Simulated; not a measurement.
# AlN (singlet): from Hartree-Fock to the top rungs at distance Al1–N2 = 3.015 Å, 6-31G

One table from this session's results is given with a row withheld; the runs are named, their logs left out.

Program: an electronic-structure code, Gaussian basis. Level of theory: 6-31G, core rule «outside noble gas», up to 6 orbitals frozen. These are calculated values, not measurements.

The runs, in order: UHF; CCSD(T) on RHF; CCSD(T) on UHF; BCCD(T) on RHF; CISD; CCSDT(Q) on RHF; CCSDT(Q) on UHF; CISDTQ; CCSDTQ on RHF; CCSDTQ on UHF; CASSCF and MRCISD+Q, 2 electrons in 2 orbitals; CASSCF and NEVPT2, 2 electrons in 2 orbitals; CASSCF and MRCISD+Q, 8 electrons in 8 orbitals; CASSCF and MRCISD+Q(relaxed), 8 electrons in 8 orbitals; CASSCF and NEVPT2, 8 electrons in 8 orbitals; Full CI.

22 further runs of the same task are left out: 3 for a known fault of the program, 15 that didn't finish, 4 set aside as unsound or not needed.

**The geometry**

The geometry derives from a PBE0/def2-TZVP stationary point (not a proven minimum). One bond is set to the value named and the two fragments are kept rigid.

2 atoms, charge 0, spin multiplicity 1.

Atoms are counted from 1 here; the program's logs count them from 0.

No contacts short enough for the rule that draws bonds.

Set-up of the first run:

The input, in.yaml:

```yaml
crystal:
  periodic: [false, false, false]
  atoms:
    - {symbol: Al, position_ang: [0.000000, 0.000000, 0.000000]}
    - {symbol: N, position_ang: [0.000000, 0.000000, 3.015000]}
basis:
  gaussian: {orbitals: 6-31G}
magnetization: {spin_polarized: true, initial_magnetization: 0}
hamiltonian: {xc: hf}
output: {orbitals: {seedname: orbitals}}
```

On the command line:

```
$ dft run in.yaml --threads 1 --pin off --events-out ev --progress --plain --max-ram 2393MiB
```

Steps of the session up to this table: UHF; CCSD(T) on RHF; CCSD(T) on UHF; BCCD(T) on RHF; CISD; CCSDT(Q) on RHF; CCSDT(Q) on UHF; CISDTQ; CCSDTQ on RHF; CCSDTQ on UHF; CASSCF and MRCISD+Q, 2 electrons in 2 orbitals; CASSCF and NEVPT2, 2 electrons in 2 orbitals; CASSCF and MRCISD+Q, 8 electrons in 8 orbitals; CASSCF and MRCISD+Q(relaxed), 8 electrons in 8 orbitals; CASSCF and NEVPT2, 8 electrons in 8 orbitals; Full CI.

One of the session's tables, all rows but one given; the rest of the session is left out.

```
                   method  from FCI (kJ/mol)
                      RHF             +429.4
                     RMP2             +138.9
                     CISD              +81.6
                    RCCSD              +45.1
                 RCCSD(T)              +22.2
                  BCCD(T)              +23.6
                   RCCSDT              +10.1
                   CISDTQ              +12.1
                RCCSDT(Q)                  ?
                  RCCSDTQ               +0.6
           CASSCF valence             +147.1
           NEVPT2 valence              +43.1
           MRCISD valence               +6.9
         MRCISD+Q valence               +2.2
MRCISD+Q(relaxed) valence               -0.5
                      FCI                  0
```

**Question.** Estimate the row for RCCSDT(Q).

As computed: from FCI (kJ/mol): -1.4. In the column «from FCI (kJ/mol)» it is the lowest.

Not comparable, so not listed: CASSCF and MRCISD+Q, 2 electrons in 2 orbitals (they don't share determinant, frozen orbitals or solution with the rows shown, or repeat one).

Limits of these values: The report flags that the cluster equations may have other roots. Left out of the table: CASSCF pair, NEVPT2 pair (the active space lost an orbital or holds another state than full CI finds). Left out of the table: UHF, UMP2, UCCSD, UCCSD(T), UCCSDT, UCCSDT(Q), UCCSDTQ (another determinant or state than the rows shown). The program flags RCCSD(T), BCCD(T), RCCSDT(Q), RCCSDTQ as in doubt, so those rows may rest on another solution; read them beside their warnings. RCCSDT(Q), MRCISD+Q(relaxed) valence fall below full CI, which methods that aren't variational can do. Warnings in the runs' records: large orbital response, passed over end.

Time and hardware: 16 timed runs behind this (inputs of 2 atoms) took 0.39 to 84 s of wall time each (median 2.8 s), on one thread of AMD EPYC 7B13. Among them: BCCD(T)/6-31G, 1.5 s; CCSD(T)/6-31G (2 runs), 1.6 to 10 s each; CCSDT(Q)/6-31G (2 runs), 2.2 to 19 s each; CCSDTQ/6-31G (2 runs), 16 to 84 s each. The times give a sense of scale, and aren't a controlled comparison. The hosts were shared, so the times are rough. The program was a development build.
